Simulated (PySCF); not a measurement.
# FCI/STO-6G run of BH4O− (SMILES [BH3-]O)

What is the energy change on altering one bond length of BH4O− at FCI/STO-6G? The job is set up through a Python script.

The results are computed with PySCF 2.14.0.

7 further runs of the same task are left out: 7 set aside as unsound or not needed.

## Step 1: The system as given

BH4O−: 6 atoms, total charge -1, spin state singlet. As SMILES, `[BH3-]O`. The coordinates come from a GFN2-xTB relaxation.

Bond lengths: B1–O2 1.506 Å, B1–H3 1.247 Å, B1–H4 1.218 Å, B1–H5 1.247 Å, O2–H6 0.957 Å. Angles: B1–O2–H6 105.4°, O2–B1–H3 110.8°, O2–B1–H4 108.0°, O2–B1–H5 110.8°, H3–B1–H4 109.7°, H3–B1–H5 107.7°, H4–B1–H5 109.8°.

## Step 2: The energy at FCI/STO-6G

Input file job.py:

```python
from pyscf import gto, scf, mcscf

mol = gto.Mole()
mol.atom = '''
B     -0.141106    -0.328208    -0.597947
O     -0.025606     1.920321     1.141357
H      2.008288    -1.229286    -0.944372
H     -1.024798     0.368818    -2.606443
H     -1.490994    -2.026750     0.319420
H      0.674198     1.295086     2.688003
'''
mol.verbose = 3
mol.max_memory = 1860
mol.unit = 'bohr'
mol.charge = -1
mol.basis = 'sto-6g'
mol.build()

hf = scf.RHF(mol)
hf.conv_tol = 1e-10
hf.kernel()
if not hf.converged:
    hf = hf.newton().run(hf.mo_coeff, hf.mo_occ)

cas = mcscf.CASCI(hf, hf.mo_coeff.shape[-1] - 2, (mol.nelec[0] - 2, mol.nelec[1] - 2))  # full CI above the frozen core
cas.fix_spin_(ss=0.0)
cas.kernel()
energy = cas.e_tot
print('Final energy', energy)
```

On the command line:

```
$ OMP_NUM_THREADS=1 python job.py
```

The log of the run:

```text
converged SCF energy = -101.390066196836
CASCI E = -101.494643167116  E(CI) = -40.3799354667102  S^2 = 0.0000000
Final energy -101.4946431671157
```

Run time: 11 s. Hardware: 1 thread of Arm Neoverse V1, shared host; peak memory 0.23 GiB.

## Step 3: The distorted shape, same level

Input file geometry.xyz:

```xyz
6
BH4O
B     -0.643376     0.064735    -0.224760
O     -0.582256     1.254605     0.695640
H      1.062740    -0.650510    -0.499740
H     -1.111006     0.433585    -1.287610
H     -1.357706    -0.834095     0.260690
H     -0.211936     0.923745     1.514090
```

Input file job.py:

```python
from pyscf import gto, scf, mcscf

mol = gto.M(
    atom='geometry.xyz',
    verbose=4,
    charge=-1,
    max_memory=1860,
    basis='sto-6g',
)

mf = scf.RHF(mol)
mf.conv_tol = 1e-10
mf.kernel()
if not mf.converged:
    mf = mf.newton().run(mf.mo_coeff, mf.mo_occ)

cas = mcscf.CASCI(mf, mf.mo_coeff.shape[-1] - 2, (mol.nelec[0] - 2, mol.nelec[1] - 2))  # full CI above the frozen core
cas.fix_spin_(ss=0.0)
cas.kernel()
energy = cas.e_tot
print('Final energy', energy)
```

On the command line:

```
$ OMP_NUM_THREADS=1 python job.py
```

The log of the run:

```text
PySCF version 2.14.0

[INPUT] num. atoms = 6
[INPUT] num. electrons = 18
[INPUT] charge = -1
[INPUT] spin (= nelec alpha-beta = 2S) = 0
[INPUT] symmetry False subgroup None
[INPUT] Mole.unit = angstrom
[INPUT] Symbol           X                Y                Z      unit          X                Y                Z       unit  Magmom
[INPUT]  1 B     -0.643376000000   0.064735000000  -0.224760000000 AA   -1.215804435118   0.122331420674  -0.424734843757 Bohr   0.0
[INPUT]  2 O     -0.582256000000   1.254605000000   0.695640000000 AA   -1.100304374385   2.370859844510   1.314569081292 Bohr   0.0
[INPUT]  3 H      1.062740000000  -0.650510000000  -0.499740000000 AA    2.008287541620  -1.229285741291  -0.944371733490 Bohr   0.0
[INPUT]  4 H     -1.111006000000   0.433585000000  -1.287610000000 AA   -2.099497062749   0.819356901720  -2.433230255251 Bohr   0.0
[INPUT]  5 H     -1.357706000000  -0.834095000000   0.260690000000 AA   -2.565692497679  -1.576211111869   0.492632703413 Bohr   0.0
[INPUT]  6 H     -0.211936000000   0.923745000000   1.514090000000 AA   -0.400500995936   1.745625058936   2.861215427943 Bohr   0.0

nuclear repulsion = 32.078332152042
number of shells = 10
number of NR pGTOs = 84
number of NR cGTOs = 14
basis = sto-6g
ecp = {}

******** <class 'pyscf.scf.hf.RHF'> ********
method = RHF
initial guess = minao
damping factor = 0
level_shift factor = 0
DIIS = <class 'pyscf.scf.diis.CDIIS'>
diis_start_cycle = 1
diis_space = 8
diis_damp = 0
SCF conv_tol = 1e-10
SCF conv_tol_grad = None
SCF max_cycles = 50
direct_scf = True
direct_scf_tol = 1e-13
Set gradient conv threshold to 1e-05
Initial guess from minao.
init E= -101.062045737581
  HOMO = -0.195008417662993  LUMO = 0.236301277599342  gap/eV = 11.73653
cycle= 1 E= -101.202928568383  delta_E= -0.141  |g|= 0.442  |ddm|= 2.49
  HOMO = 0.0736467023030127  LUMO = 0.667268291229735  gap/eV = 16.15327
cycle= 2 E= -101.277112540413  delta_E= -0.0742  |g|= 0.105  |ddm|= 0.722
  HOMO = 0.03387280883966  LUMO = 0.674788666066097  gap/eV = 17.44021
cycle= 3 E= -101.281577698713  delta_E= -0.00447  |g|= 0.0244  |ddm|= 0.158
  HOMO = 0.0244478578796314  LUMO = 0.666307392192658  gap/eV = 17.46589
cycle= 4 E= -101.281950571658  delta_E= -0.000373  |g|= 0.00291  |ddm|= 0.0555
  HOMO = 0.0243994786258523  LUMO = 0.667696039470491  gap/eV = 17.50499
cycle= 5 E= -101.281956275837  delta_E= -5.7e-06  |g|= 0.000737  |ddm|= 0.00607
  HOMO = 0.0244530684794868  LUMO = 0.667655281589642  gap/eV = 17.50242
cycle= 6 E= -101.281956688309  delta_E= -4.12e-07  |g|= 0.000128  |ddm|= 0.00192
  HOMO = 0.0244090316539725  LUMO = 0.667662072969916  gap/eV = 17.50381
cycle= 7 E= -101.281956702364  delta_E= -1.41e-08  |g|= 2.23e-05  |ddm|= 0.000385
  HOMO = 0.024415411763687  LUMO = 0.667663646853204  gap/eV = 17.50368
cycle= 8 E= -101.281956702751  delta_E= -3.87e-10  |g|= 3.18e-06  |ddm|= 6.94e-05
  HOMO = 0.0244155034390534  LUMO = 0.667664289769968  gap/eV = 17.50369
cycle= 9 E= -101.281956702759  delta_E= -8.47e-12  |g|= 6.93e-07  |ddm|= 9.16e-06
  HOMO = 0.0244154956976064  LUMO = 0.667664231455816  gap/eV = 17.50369
Extra cycle  E= -101.281956702759  delta_E= -1.71e-13  |g|= 3.12e-07  |ddm|= 1.46e-06
converged SCF energy = -101.281956702759

******** <class 'pyscf.mcscf.casci.CASCI'> ********
CAS (7e+7e, 12o), ncore = 2, nvir = 0
natorb = False
canonicalization = True
sorting_mo_energy = False
******** <class 'pyscf.fci.addons.SpinPenaltyFCISolver'> ********
max. cycles = 200
conv_tol = 1e-08
davidson only = True
linear dependence = 1e-12
level shift = 0.001
max iter space = 12
nroots = 1
pspace_size = 400
spin = None
Density matrix diagonal elements [1.99230626 1.97831959 1.97691687 1.97673059 1.98164879 1.97911421
 1.92238565 0.09260812 0.02776967 0.02492438 0.02377239 0.02350346]
CASCI converged
CASCI E = -101.410432870303  E(CI) = -39.4708442726283  S^2 = 0.0000000
Final energy -101.41043287030273
```

It took 12 s on 1 thread of Arm Neoverse V1, shared host; peak memory 0.24 GiB.

## Step 4: Results

At FCI/STO-6G, 2 core orbitals frozen:

```
                                                              quantity          value
                                             first shape: total energy  -101.49464 Eh
                      first shape: HOMO energy (Hartree–Fock orbitals)       -0.55 eV
                      first shape: LUMO energy (Hartree–Fock orbitals)       24.64 eV
    first shape: HOMO–LUMO gap (to an unbound level, set by the basis)       25.19 eV
              first shape: correlation energy (2 core orbitals frozen)     -104.6 mEh
                                         distorted shape: total energy  -101.41043 Eh
                  distorted shape: HOMO energy (Hartree–Fock orbitals)        0.66 eV
                  distorted shape: LUMO energy (Hartree–Fock orbitals)       18.17 eV
distorted shape: HOMO–LUMO gap (to an unbound level, set by the basis)       17.50 eV
          distorted shape: correlation energy (2 core orbitals frozen)     -128.5 mEh
     energy change with the B1–H3 bond stretched from 1.247 to 1.870 Å       2.291 eV
```

With the B1–H3 bond stretched from 1.247 to 1.870 Å the energy rises by 2.29 eV (221 kJ/mol). The first shape isn't relaxed at this level, so the change isn't measured from a minimum. The minimal basis adds a large error of its own. The HOMO (distorted shape) lies at positive energy, 0.66 eV: the electron is unbound at this level or held by a compact basis; values depend on the basis.
